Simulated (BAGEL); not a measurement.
# C3H4O2 (methylglyoxal): PBE0/6-31G(d) (density fitting with cc-pvqz-jkfit, spherical functions)

Aim: the energy change on altering one bond length of C3H4O2 (methylglyoxal) at PBE0/6-31G* (density fitting with cc-pvqz-jkfit, spherical functions), from 2 runs. 

The calculation is run with BAGEL 1.2.2.

2 further runs of the same task are left out: 2 set aside as unsound or not needed.

## 1. The molecule

C3H4O2: 9 atoms, total charge 0, spin state singlet. SMILES: `CC(=O)C=O`. Geometry: relaxed at PBE0-D4/def2-TZVP. This is one conformer, not always the lowest.

Bond lengths: C1–C2 1.491 Å, C2–O3 1.205 Å, C2–C4 1.530 Å, C4–O5 1.197 Å, C1–H6 1.093 Å, C1–H7 1.088 Å, C1–H8 1.093 Å, C4–H9 1.109 Å. Some angles: C1–C2–O3 125.3°, C1–C2–C4 117.2°, O3–C2–C4 117.5°, C2–C4–O5 123.3°, C2–C1–H6 109.8°, C2–C1–H7 110.1°, C2–C1–H8 109.7°, C2–C4–H9 113.2°, O5–C4–H9 123.5°, H6–C1–H7 110.6°.

## 2. A single-point energy at PBE0/6-31G(d) (density fitting with cc-pvqz-jkfit, spherical functions)

File dft.json:

```json
{ "bagel" : [

{
  "title" : "molecule",
  "basis" : "6-31gs.json",
  "df_basis" : "cc-pvqz-jkfit",
  "angstrom" : true,
  "geometry" : [
    { "atom" : "C", "xyz" : [      -0.026940,      -0.969690,      -0.648570 ] },
    { "atom" : "C", "xyz" : [       0.468890,      -0.038440,       0.405630 ] },
    { "atom" : "O", "xyz" : [       1.407850,      -0.244660,       1.131550 ] },
    { "atom" : "C", "xyz" : [      -0.277070,       1.286110,       0.575670 ] },
    { "atom" : "O", "xyz" : [      -1.223590,       1.597530,      -0.088290 ] },
    { "atom" : "H", "xyz" : [      -1.078370,      -1.207630,      -0.467720 ] },
    { "atom" : "H", "xyz" : [       0.574650,      -1.875840,      -0.660340 ] },
    { "atom" : "H", "xyz" : [       0.007560,      -0.474410,      -1.622670 ] },
    { "atom" : "H", "xyz" : [       0.147010,       1.927040,       1.374730 ] }
  ]
},

{
  "title" : "ks",
  "xc_func" : "pbe0"
},

{
  "title" : "print",
  "file" : "orbitals.molden",
  "orbitals" : true
}

]}
```

The basis set 6-31G* is read from a file made from the Basis Set Exchange's data (not shown).

Run with:

```sh
$ BAGEL_NUM_THREADS=1 BAGEL dft.json > dft.out
```

The program printed:

```text
* using 1 threads per process

  ===============================================================
  ===============================================================

  *** Geometry ***

  { "atom" : "C", "xyz" : [     -0.050909,     -1.832449,     -1.225620 ] },
  { "atom" : "C", "xyz" : [      0.886074,     -0.072641,      0.766530 ] },
  { "atom" : "O", "xyz" : [      2.660451,     -0.462340,      2.138320 ] },
  { "atom" : "C", "xyz" : [     -0.523586,      2.430396,      1.087859 ] },
  { "atom" : "O", "xyz" : [     -2.312250,      3.018894,     -0.166844 ] },
  { "atom" : "H", "xyz" : [     -2.037824,     -2.282090,     -0.883863 ] },
  { "atom" : "H", "xyz" : [      1.085931,     -3.544824,     -1.247862 ] },
  { "atom" : "H", "xyz" : [      0.014286,     -0.896505,     -3.066402 ] },
  { "atom" : "H", "xyz" : [      0.277809,      3.641578,      2.597863 ] },

  Number of auxiliary basis functions:      734

  Since a DF basis is specified, we compute 2- and 3-index integrals:
    o Being stored without compression. Storage requirement is 0.036 GB

  Number of basis functions:       78
  Number of electrons      :       38

    * METHOD: MOLECULE                             0.49

  *** Kohn-Sham DFT ***

    * Removing 17592 points whose weight is below 1.00e-10
    * Grid points: 116562

  === Nuclear Repulsion ===
   160.5940260327

       - DIIS with orbital gradients will be used.

  === KS iteration (pbe0 / 6-31gs.json) ===
      0       -229.26386068          0.13559350           0.35
      1       -176.80272135          0.15783504           0.34
      2       -230.50412787          0.14788617           0.35
      3       -253.01894235          0.10765451           0.34
      4       -263.67092533          0.06429371           0.34
      5       -266.15239121          0.03813290           0.34
      6       -263.93074110          0.06196019           0.33
      7       -266.24799444          0.03679109           0.34
      8       -266.78226478          0.01266051           0.34
      9       -266.83293536          0.00533578           0.35
     10       -266.83912123          0.00346493           0.34
     11       -266.84328083          0.00041640           0.34
     12       -266.84335836          0.00007991           0.34
     13       -266.84336010          0.00004513           0.34
     14       -266.84336090          0.00000550           0.34
     15       -266.84336091          0.00000234           0.34
     16       -266.84336091          0.00000066           0.34
     17       -266.84336091          0.00000047           0.34
     18       -266.84336091          0.00000016           0.34
     19       -266.84336091          0.00000004           0.34
     20       -266.84336091          0.00000002           0.33
     21       -266.84336091          0.00000001           0.34
    * SCF iteration converged.

    * Permanent dipole moment:
           (    0.108664,     0.250903,     0.264424) a.u.

    * METHOD: KS                                   8.05

    * METHOD: PRINT                                0.01

  ===============================================================
```

Wall time 8.7 s (1 thread of Arm Neoverse V2, shared host); peak memory 0.44 GiB.

## 3. The distorted shape

File calc.json:

```json
{ "bagel" : [

{
  "title" : "molecule",
  "basis" : "6-31gs.json",
  "df_basis" : "cc-pvqz-jkfit",
  "angstrom" : true,
  "geometry" : [
    { "atom" : "C", "xyz" : [      -0.327738,      -0.516611,      -0.642685 ] },
    { "atom" : "C", "xyz" : [       0.168092,       0.414639,       0.411515 ] },
    { "atom" : "O", "xyz" : [       1.107052,       0.208419,       1.137435 ] },
    { "atom" : "C", "xyz" : [      -0.577868,       1.739189,       0.581555 ] },
    { "atom" : "O", "xyz" : [      -1.524388,       2.050609,      -0.082405 ] },
    { "atom" : "H", "xyz" : [      -1.379168,      -0.754551,      -0.461835 ] },
    { "atom" : "H", "xyz" : [       0.574650,      -1.875840,      -0.660340 ] },
    { "atom" : "H", "xyz" : [      -0.293238,      -0.021331,      -1.616785 ] },
    { "atom" : "H", "xyz" : [      -0.153788,       2.380119,       1.380615 ] }
  ]
},

{
  "title" : "ks",
  "xc_func" : "pbe0",
  "charge" : 0
},

{
  "title" : "print",
  "file" : "orbitals.molden",
  "orbitals" : true
}

]}
```

The basis set 6-31G* is read from a file made from the Basis Set Exchange's data (not shown).

Run with:

```sh
$ BAGEL_NUM_THREADS=1 BAGEL calc.json > calc.out
```

The program printed:

```text
* using 1 threads per process

  ===============================================================
  ===============================================================

  *** Geometry ***

  { "atom" : "C", "xyz" : [     -0.619335,     -0.976253,     -1.214499 ] },
  { "atom" : "C", "xyz" : [      0.317648,      0.783554,      0.777651 ] },
  { "atom" : "O", "xyz" : [      2.092025,      0.393855,      2.149441 ] },
  { "atom" : "C", "xyz" : [     -1.092012,      3.286591,      1.098980 ] },
  { "atom" : "O", "xyz" : [     -2.880676,      3.875089,     -0.155723 ] },
  { "atom" : "H", "xyz" : [     -2.606250,     -1.425895,     -0.872742 ] },
  { "atom" : "H", "xyz" : [      1.085931,     -3.544824,     -1.247862 ] },
  { "atom" : "H", "xyz" : [     -0.554140,     -0.040310,     -3.055281 ] },
  { "atom" : "H", "xyz" : [     -0.290617,      4.497773,      2.608984 ] },

  Number of auxiliary basis functions:      734

  Since a DF basis is specified, we compute 2- and 3-index integrals:
    o Being stored without compression. Storage requirement is 0.036 GB

  Number of basis functions:       78
  Number of electrons      :       38

    * METHOD: MOLECULE                             0.49

  *** Kohn-Sham DFT ***

    * Removing 16997 points whose weight is below 1.00e-10
    * Grid points: 117157

  === Nuclear Repulsion ===
   158.8523343143

       - DIIS with orbital gradients will be used.

  === KS iteration (pbe0 / 6-31gs.json) ===
      0       -229.72425569          0.13433109           0.32
      1       -178.58598925          0.15752782           0.32
      2       -231.25199192          0.14690420           0.31
      3       -253.73397818          0.10505911           0.32
      4       -264.01627342          0.05843050           0.34
      5       -266.22225658          0.03397092           0.34
      6       -264.60467333          0.04964644           0.34
      7       -266.63879038          0.01723863           0.34
      8       -266.73137235          0.00939959           0.32
      9       -266.76054766          0.00338153           0.33
     10       -266.76410768          0.00117114           0.32
     11       -266.76457886          0.00024432           0.32
     12       -266.76460641          0.00008507           0.33
     13       -266.76460814          0.00006238           0.33
     14       -266.76460981          0.00002137           0.33
     15       -266.76460999          0.00000452           0.33
     16       -266.76460999          0.00000220           0.33
     17       -266.76461000          0.00000066           0.34
     18       -266.76461000          0.00000017           0.34
     19       -266.76461000          0.00000008           0.34
     20       -266.76461000          0.00000002           0.33
     21       -266.76461000          0.00000003           0.33
     22       -266.76461000          0.00000000           0.33
    * SCF iteration converged.

    * Permanent dipole moment:
           (    0.161229,     0.118795,     0.229736) a.u.

    * METHOD: KS                                   8.14

    * METHOD: PRINT                                0.01

  ===============================================================
```

Run time: 9 s. Hardware: 1 thread of Arm Neoverse V2, shared host; peak memory 0.44 GiB.

## 4. Summary of results

Level: PBE0/6-31G* (density fitting with cc-pvqz-jkfit, spherical functions).

| quantity | value |
| --- | --- |
| first shape: total energy | -266.84336 Eh |
| first shape: dipole moment | 0.97 D |
| first shape: HOMO energy | -7.20 eV |
| first shape: LUMO energy | -2.41 eV |
| first shape: HOMO–LUMO gap | 4.79 eV |
| distorted shape: total energy | -266.76461 Eh |
| distorted shape: dipole moment | 0.77 D |
| distorted shape: HOMO energy | -7.30 eV |
| distorted shape: LUMO energy | -2.51 eV |
| distorted shape: HOMO–LUMO gap | 4.80 eV |
| energy change with the C1–H7 bond stretched from 1.088 to 1.632 Å | 2.143 eV |

In words: With the C1–H7 bond stretched from 1.088 to 1.632 Å the energy rises by 2.14 eV (207 kJ/mol). The first shape isn't relaxed at this level, so the change isn't measured from a minimum.
